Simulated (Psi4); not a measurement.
# PBE/cc-pVDZ run of C2H5NO (N-methylformamide)

Aim: the vertical ionisation energy of C2H5NO (N-methylformamide) at PBE/cc-pVDZ, from 2 runs. 

The calculation is run with Psi4 1.11.

4 further runs of the same task are left out: 2 that didn't finish, 2 set aside as unsound or not needed.

## Step 1: Starting point

The species is C2H5NO (9 atoms), meant as a singlet with charge 0. SMILES: `CNC=O`. The shape is that of a PBE0-D4/def2-TZVP optimisation. This is one conformer, not always the lowest.

Bond lengths: C1–N2 1.441 Å, N2–C3 1.351 Å, C3–O4 1.209 Å, C1–H5 1.093 Å, C1–H6 1.093 Å, C1–H7 1.089 Å, N2–H8 1.005 Å, C3–H9 1.106 Å. Some angles: C1–N2–C3 122.9°, N2–C3–O4 125.5°, C1–N2–H8 119.4°, C3–N2–H8 117.6°, N2–C1–H5 111.3°, N2–C1–H6 111.3°, N2–C1–H7 107.5°, N2–C3–H9 112.0°, O4–C3–H9 122.5°, H5–C1–H6 108.9°.

## Step 2: Energy and gradient at PBE/cc-pVDZ

input.json reads:

```json
{
 "schema_name": "qcschema_input",
 "schema_version": 1,
 "molecule": {
  "schema_name": "qcschema_molecule",
  "schema_version": 2,
  "symbols": ["C", "N", "C", "O", "H", "H", "H", "H", "H"],
  "geometry": [-0.60471236, 1.1260878, -1.66749433, -0.64005024, -0.76439422, 0.29158474, 1.24211698, -1.03349122, 1.99403901, 3.13864612, 0.23772755, 2.08569072, -0.68370291, 0.26342782, -3.54210265, -2.18357854, 2.44303793, -1.46982898, 1.15859109, 2.17110634, -1.48891521, -2.12254038, -1.94433921, 0.42292071, 0.86265998, -2.58646815, 3.34160271],
  "molecular_charge": 0,
  "molecular_multiplicity": 1,
  "fix_symmetry": "c1"
 },
 "driver": "gradient",
 "model": {
  "method": "pbe",
  "basis": "cc-pVDZ"
 },
 "keywords": {
  "puream": true,
  "e_convergence": 1e-09,
  "d_convergence": 1e-08,
  "scf_type": "pk",
  "dft_radial_points": 99,
  "dft_spherical_points": 590,
  "scf_properties": ["MAYER_INDICES", "DIPOLE", "LOWDIN_CHARGES"]
 }
}
```

Started as:

```bash
$ psi4 --qcschema input.json -n 1 --memory 1600MB
```

stdout:

```text
[...]
  Running in c1 symmetry.
[...]
  Nuclear repulsion =  122.004319122937147
[...]
  Multiplicity = 1
[...]
  Nalpha       = 16
  Nbeta        = 16
[...]
    Number of basis functions: 81
[...]
   @RKS iter   1:  -208.60991750014702   -4.14018e-02   1.05492e-02 ADIIS/DIIS
[...]
   @RKS iter  12:  -208.96239404458765   -1.66835e-11   3.90584e-09 DIIS
[...]
    Orbital Energies [Eh]
    ---------------------
    Doubly Occupied:
       1A    -18.722454     2A    -14.026228     3A     -9.974702
       4A     -9.927436     5A     -0.942660     6A     -0.845484
       7A     -0.651372     8A     -0.533977     9A     -0.486830
      10A     -0.406101    11A     -0.403170    12A     -0.356803
      13A     -0.339164    14A     -0.333136    15A     -0.214024
      16A     -0.199239
[...]
  @RKS Final Energy:  -208.96239404458765
   => Energetics <=
    Nuclear Repulsion Energy =            122.0043191229371473
    One-Electron Energy =                -525.1999175947132699
    Two-Electron Energy =                 222.2370442698228601
    DFT Exchange-Correlation Energy =     -28.0038398426343917
    Empirical Dispersion Energy =           0.0000000000000000
    VV10 Nonlocal Energy =                  0.0000000000000000
    Total Energy =                       -208.9623940445876542
[...]
 Multipole Moments:
 ------------------------------------------------------------------------------------
     Multipole            Electronic (a.u.)      Nuclear  (a.u.)        Total (a.u.)
 ------------------------------------------------------------------------------------
 L = 1.  Multiply by 2.5417464519 to convert [e a0] to [Debye]
 Dipole X            :          2.1299933           -3.3928353           -1.2628420
 Dipole Y            :         -0.8198796            0.4024922           -0.4173873
 Dipole Z            :          2.4642770           -2.9752147           -0.5109376
 Magnitude           :                                                    1.4247945
[...]
  -Total Gradient:
     Atom            X                  Y                   Z
    ------   -----------------  -----------------  -----------------
       1        0.001691769385     0.003197485529    -0.002107563717
       2        0.003893566905    -0.003364911456     0.006569609867
       3        0.007457084109     0.009056525888    -0.003943008833
       4       -0.027421885020    -0.018654209195    -0.000996802803
       5        0.000651926473     0.004013802271     0.010673555113
       6        0.008577429120    -0.007517688408    -0.000281019566
       7       -0.010047829304    -0.005279152527    -0.001796268594
       8        0.011042344558     0.008271143264    -0.000444776342
       9        0.004157262387     0.010275178164    -0.007670394720
[...]
```

It took 27 s on 1 thread of Intel Xeon Platinum 8488C (Sapphire Rapids), shared host; peak memory 0.88 GiB.

## Step 3: The doublet cation at the same level

calc.py reads:

```python
import psi4

psi4.set_memory(1600000000)
psi4.set_num_threads(1)
psi4.set_output_file('psi4.out', False)

geom = psi4.geometry("""
1 2
C     -0.320000     0.595900    -0.882400
N     -0.338700    -0.404500     0.154300
C      0.657300    -0.546900     1.055200
O      1.660900     0.125800     1.103700
H     -0.361800     0.139400    -1.874400
H     -1.155500     1.292800    -0.777800
H      0.613100     1.148900    -0.787900
H     -1.123200    -1.028900     0.223800
H      0.456500    -1.368700     1.768300
units angstrom
symmetry c1
no_reorient
no_com
""")

psi4.set_options({
    'basis': 'cc-pVDZ',
    'reference': 'uks',
    'puream': True,
    'e_convergence': 1e-09,
    'd_convergence': 1e-08,
    'scf_type': 'pk',
    'dft_radial_points': 99,
    'dft_spherical_points': 590,
    'maxiter': 200,
})

energy_value, wavefunction = psi4.gradient('pbe', return_wfn=True)
psi4.oeprop(wavefunction, 'DIPOLE', 'MULLIKEN_CHARGES', 'MAYER_INDICES', title='PBE')
print('gradient / Eh bohr^-1')
print(energy_value.np.round(6))
print(f'energy = {wavefunction.energy():.10f} Eh')
```

Started as:

```bash
$ python calc.py
```

psi4.out:

```text
[...]
  Running in c1 symmetry.
[...]
  Nuclear repulsion =  122.004319125453534
[...]
  Multiplicity = 2
[...]
  Nalpha       = 16
  Nbeta        = 15
[...]
    Number of basis functions: 81
[...]
   @UKS iter   1:  -208.37585745043376    1.92658e-01   8.35267e-03 ADIIS/DIIS
[...]
   @UKS iter  22:  -208.61640979579312   -1.73372e-12   4.57509e-09 DIIS
[...]
   @S^2 Observed:                7.575432087E-01
[...]
  @UKS Final Energy:  -208.61640979579312
   => Energetics <=
    Nuclear Repulsion Energy =            122.0043191254535344
    One-Electron Energy =                -516.1899172032426577
    Two-Electron Energy =                 213.2055374750589181
    DFT Exchange-Correlation Energy =     -27.6363491930629124
    Empirical Dispersion Energy =           0.0000000000000000
    VV10 Nonlocal Energy =                  0.0000000000000000
    Total Energy =                       -208.6164097957931176
[...]
  -Total Gradient:
     Atom            X                  Y                   Z
    ------   -----------------  -----------------  -----------------
       1       -0.009550370891    -0.003121427558    -0.016835102373
       2       -0.010845225773    -0.014793247657     0.030033015324
       3        0.025058479642     0.032322397710    -0.009229659908
       4       -0.032508947281    -0.026890127684    -0.000877519366
       5        0.007582118145     0.011218412778     0.011448364308
       6        0.011845046627    -0.007901439191     0.001214457650
       7       -0.008891025664    -0.007608537520    -0.000247689047
       8        0.019376224477     0.013111200133    -0.004220294207
       9       -0.002065501357     0.003662104381    -0.011283944702
[...]
 Multipole Moments:
 ------------------------------------------------------------------------------------
     Multipole            Electronic (a.u.)      Nuclear  (a.u.)        Total (a.u.)
 ------------------------------------------------------------------------------------
 L = 1.  Multiply by 2.5417464519 to convert [e a0] to [Debye]
 Dipole X            :        -22.0579612           21.4846743           -0.5732869
 Dipole Y            :          1.8785684           -2.5465949           -0.6680265
 Dipole Z            :        -17.7270262           17.9495636            0.2225374
 Magnitude           :                                                    0.9079869
[...]
  Mulliken Charges: (a.u.)
   Center  Symbol    Alpha    Beta     Spin     Total
       1     C     3.01091  2.97824  0.03267  0.01084
       2     N     3.69430  3.30935  0.38495 -0.00365
       3     C     2.84079  2.91158 -0.07079  0.24763
       4     O     4.24744  3.71878  0.52866  0.03378
       5     H     0.44907  0.40168  0.04739  0.14925
       6     H     0.44671  0.40779  0.03892  0.14550
       7     H     0.44128  0.44237 -0.00109  0.11635
       8     H     0.41234  0.42191 -0.00957  0.16575
       9     H     0.45716  0.40830  0.04887  0.13454
   Total alpha = 16.00000, Total beta = 15.00000, Total charge =  1.00000
[...]
```

On the terminal:

```text
gradient / Eh bohr^-1
[[-0.00955  -0.003121 -0.016835]
 [-0.010845 -0.014793  0.030033]
 [ 0.025058  0.032322 -0.00923 ]
 [-0.032509 -0.02689  -0.000878]
 [ 0.007582  0.011218  0.011448]
 [ 0.011845 -0.007901  0.001214]
 [-0.008891 -0.007609 -0.000248]
 [ 0.019376  0.013111 -0.00422 ]
 [-0.002066  0.003662 -0.011284]]
energy = -208.6164097958 Eh
```

It took 52 s on 1 thread of Intel Xeon Platinum 8488C (Sapphire Rapids), shared host; peak memory 0.88 GiB.

## Step 4: Outcome

At PBE/cc-pVDZ:

```
                                          quantity          value
                      singlet C2H5NO: total energy  -208.96239 Eh
                     singlet C2H5NO: dipole moment         3.62 D
                       singlet C2H5NO: HOMO energy       -5.42 eV
                       singlet C2H5NO: LUMO energy        0.07 eV
                     singlet C2H5NO: HOMO–LUMO gap        5.49 eV
          singlet C2H5NO: largest force on an atom     1.706 eV/Å
                      doublet cation: total energy  -208.61641 Eh
doublet cation: HOMO energy (highest over α and β)      -13.32 eV
 doublet cation: LUMO energy (lowest over α and β)      -13.13 eV
                              doublet cation: ⟨S²⟩          0.758
          doublet cation: largest force on an atom     2.170 eV/Å
vertical ionisation energy (to the doublet cation)       9.415 eV
```

In words: The vertical ionisation energy comes to 9.41 eV (908 kJ/mol). The largest force (singlet C2H5NO) is 1.71 eV/Å: the shape isn't a stationary point for this species at this level. −ε(HOMO) before ionisation, 5.42 eV, is 3.99 eV below this ionisation energy.
